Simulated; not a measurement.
## Molecular dynamics of BH₃

The input (input.yaml):

```yaml
crystal:
  periodic: [false, false, false]
  atoms:
    - { symbol: B, position_ang: [0.0, 0.0, -2.0e-06] }
    - { symbol: H, position_ang: [0.0, 0.0, 1.196515] }
    - { symbol: H, position_ang: [1.036217, 0.0, -0.598257] }
    - { symbol: H, position_ang: [-1.036217, 0.0, -0.598257] }
basis:
  gaussian: { orbitals: def2-SVP }
hamiltonian:
  xc: { name: BHLYP }
  dispersion: d4
md:
  timestep: 4.0
  n_steps: 40
  ensemble: nve
  temperature: 400.0
  initial_velocities: maxwell_boltzmann
  seed: 714916
```

Command:

```bash
$ dft run input.yaml --threads 1 --pin off --max-ram 2048MiB --backend cpu --events-out ev --progress --plain --runs-dir out
```

It starts from a relaxed structure.

Output, in part (step lines, the closing report, with atoms numbered from 0):

```
md step     0: t =     0.00 fs  T =   400.0 K  F+E_penalty+E_count = -722.97705025 eV  E_kin = 0.103408 eV  conserved = -722.87364225 eV  (20 SCF iters)
md step     7: t =    28.00 fs  T = 666826.7 K  F+E_penalty+E_count = -707.20670972 eV  E_kin = 172.388044 eV  conserved = -534.81866527 eV  (41 SCF iters)
md step     8: t =    32.00 fs  T = 658805.2 K  F+E_penalty+E_count = -705.30343537 eV  E_kin = 170.314308 eV  conserved = -534.98912718 eV  (33 SCF iters)
md step     9: t =    36.00 fs  T = 655624.3 K  F+E_penalty+E_count = -704.52249245 eV  E_kin = 169.491984 eV  conserved = -535.03050804 eV  (40 SCF iters)
md step    10: t =    40.00 fs  T = 654141.5 K  F+E_penalty+E_count = -704.15202423 eV  E_kin = 169.108654 eV  conserved = -535.04337067 eV  (87 SCF iters)
md step    11: t =    44.00 fs  T = 653431.5 K  F+E_penalty+E_count = -703.97312292 eV  E_kin = 168.925122 eV  conserved = -535.04800083 eV  (35 SCF iters)
md step    12: t =    48.00 fs  T = 653174.5 K  F+E_penalty+E_count = -703.90793350 eV  E_kin = 168.858673 eV  conserved = -535.04926079 eV  (30 SCF iters)
md step    13: t =    52.00 fs  T = 653280.4 K  F+E_penalty+E_count = -703.93454985 eV  E_kin = 168.886037 eV  conserved = -535.04851280 eV  (34 SCF iters)
[... lines left out ...]
md step    37: t =   148.00 fs  T = 1416815.4 K  F+E_penalty+E_count = -702.55865505 eV  E_kin = 366.275118 eV  conserved = -336.28353710 eV  (232 SCF iters)
md step    38: t =   152.00 fs  T = 1416808.2 K  F+E_penalty+E_count = -702.55679107 eV  E_kin = 366.273253 eV  conserved = -336.28353802 eV  (156 SCF iters)
md step    39: t =   156.00 fs  T = 1416801.4 K  F+E_penalty+E_count = -702.55503698 eV  E_kin = 366.271498 eV  conserved = -336.28353883 eV  (155 SCF iters)
md step    40: t =   160.00 fs  T = 1416795.0 K  F+E_penalty+E_count = -702.55338310 eV  E_kin = 366.269844 eV  conserved = -336.28353953 eV  (700 SCF iters)
Total energy: -702.55376372 eV, -25.8183746087 hartree
Atom 0 at    15.700680    -2.770175   -29.615000 Å, force    -0.000183     0.000021     0.000060 eV/Å
Atom 1 at    24.465557    11.486831   210.721607 Å, force    -0.000104    -0.000006    -0.000112 eV/Å
Atom 2 at   -76.930596     6.310952   114.489091 Å, force     0.000106     0.000005     0.000058 eV/Å
Atom 3 at  -115.912293    11.910144    -7.613343 Å, force     0.000181    -0.000020    -0.000006 eV/Å
Dipole moment:    21.694534    -3.808161   -40.390529 e Å
```

The steps, from the saved trajectory:

```
time (fs)    T (K)  potential energy less start (eV)  conserved less start (meV/atom)
        0      400                             0.000                             0.00
        4      277                             0.204                            43.01
        8      358                             0.781                           192.44
       12      745                             1.323                           352.97
       16     2465                             0.798                           333.06
       20   101620                             6.776                          8235.71
       24   546273                            11.589                         38177.09
       28   666827                            15.770                         47013.74
       32   658805                            17.674                         46971.13
       36   655624                            18.455                         46960.78
       40   654141                            18.825                         46957.57
       44   653432                            19.004                         46956.41
       48   653175                            19.069                         46956.10
       52   653280                            19.043                         46956.28
       56   653810                            18.910                         46957.24
       60   655033                            18.604                         46959.99
       64   657755                            17.936                         46968.96
       68   664422                            16.320                         46995.73
       72   665369                            13.434                         46335.38
       76   850583                            20.973                         60190.69
       80  1418459                            20.046                         96660.62
       84  1417548                            20.236                         96649.18
       88  1417273                            20.302                         96647.89
       92  1417135                            20.336                         96647.57
       96  1417051                            20.357                         96647.45
      100  1416992                            20.372                         96647.39
      104  1416954                            20.383                         96647.60
      108  1416930                            20.389                         96647.54
      112  1416911                            20.394                         96647.55
      116  1416896                            20.398                         96647.53
      120  1416883                            20.401                         96647.53
      124  1416871                            20.404                         96647.53
      128  1416860                            20.407                         96647.53
      132  1416850                            20.410                         96647.53
      136  1416840                            20.412                         96647.53
      140  1416831                            20.414                         96647.53
      144  1416823                            20.416                         96647.53
      148  1416815                            20.418                         96647.53
      152  1416808                            20.420                         96647.53
      156  1416801                            20.422                         96647.53
      160  1416795                            20.424                         96647.53
```

The run went to its last step. The conserved energy changed by up to 97000 meV per atom, so the integration failed: the time step of 4 fs is too long for the fastest motions that this run met, and the later frames carry no physical meaning.

Parted: B1–H2 1.20 → 240.92 Å, B1–H3 1.20 → 171.55 Å, B1–H4 1.20 → 134.24 Å. It ends as B + H + H + H. Pairs count as bonded within 1.25 times the sum of covalent radii (0.12 Å more for H–H).

Last frame:

```xyz
4
Properties=species:S:1:pos:R:3
B 15.701 -2.770 -29.615
H 24.466 11.487 210.722
H -76.931 6.311 114.489
H -115.912 11.910 -7.613
```

The run took 25 s on 1 thread of AMD EPYC 7R43 64-Core Processor (Zen 3), with other jobs on the host, peak memory 0.093 GiB.
